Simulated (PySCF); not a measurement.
Isomers of C5H4O, mass 80.026 u with the commonest isotopes. Theory: PBE0-D3(BJ)/def2-SVP geometry optimisation, gas phase (PySCF 2.14.0). One conformer each, none proved a minimum here; rigid rotors.

Question: Order these by rotational constant C, smallest first.
A. `[CH2:1]=[C:2]=[C:3]=[CH:4][CH:5]=[O:6]` with C3–C4–C5–O6 180°
B. cyclopentadienone (`C1(=O)C=CC=C1`)
C. `[CH:1]#[C:2][CH2:3][CH:4]=[C:5]=[O:6]` with C2–C3–C4–C5 112°
D. `C=CC#CC=O`
E. `C#CC(C)=C=O`

Answer: D (1285 MHz), A (1316 MHz), C (1550 MHz), E (1876 MHz), B (2667 MHz).

Question: Order these by rotational constant B, largest first.
A. `C=CC#CC=O`
B. `[CH:1]#[C:2][CH2:3][CH:4]=[C:5]=[O:6]` with C2–C3–C4–C5 112°
C. `CC#CC=C=O`
D. `C#CC(C)=C=O`
E. `[CH2:1]=[C:2]=[C:3]=[CH:4][CH:5]=[O:6]` with C3–C4–C5–O6 180°
F. cyclopentadienone (`O=C1C=CC=C1`)
G. `[CH:1]#[C:2][C:3](=[CH2:4])[CH:5]=[O:6]` with C2–C3–C5–O6 180°

Answer: F (3958 MHz), D (2778 MHz), G (2442 MHz), B (1631 MHz), C (1410 MHz), E (1377 MHz), A (1343 MHz).

Question: Order these by out-of-plane moment Σ m c² = (Ia + Ib − Ic)/2, smallest first.
A. `C#CC(C)=C=O`
B. `[CH:1]#[C:2][CH2:3][CH:4]=[C:5]=[O:6]` with C2–C3–C4–C5 112°
C. cyclopentadienone, `O=C1C=CC=C1`

Answer: C (0.00 u·Å²), A (1.60 u·Å²), B (11.52 u·Å²).

| SMILES | point group | Ia (u·Å²) | Ib (u·Å²) | Ic (u·Å²) | κ | μa (D) | μb (D) | μc (D) |
| --- | --- | --- | --- | --- | --- | --- | --- | --- |
| O=C1C=CC=C1 | C2v | 61.82 | 127.68 | 189.49 | -0.53 | 2.97 | 0.00 | 0.00 |
| C#CCC=C=O | C1 | 39.18 | 309.92 | 326.07 | -0.99 | 0.89 | 0.85 | 0.31 |
| C#CC(C)=C=O | Cs | 90.65 | 181.90 | 269.34 | -0.51 | 0.37 | 1.25 | 0.00 |
| C#CC(=C)C=O | Cs | 60.18 | 206.97 | 267.15 | -0.83 | 2.23 | 0.55 | 0.00 |
| C=CC#CC=O | Cs | 16.86 | 376.35 | 393.21 | -1.00 | 3.70 | 1.30 | 0.01 |
| C=C=C=CC=O | Cs | 17.01 | 367.11 | 384.13 | -1.00 | 3.87 | 0.21 | 0.00 |
| CC#CC=C=O | near Cs | 28.56 | 358.50 | 383.86 | -0.99 | 1.06 | 0.54 | 0.01 |

Time and hardware: 7 timed runs behind this (PBE0-D3(BJ)/def2-SVP geometry optimisation; inputs of 10 atoms) needed 15 to 44 s of wall time each (median 20 s), on one thread of various Arm Neoverse and Intel Xeon processors (where recorded). Some hosts were shared with other jobs.
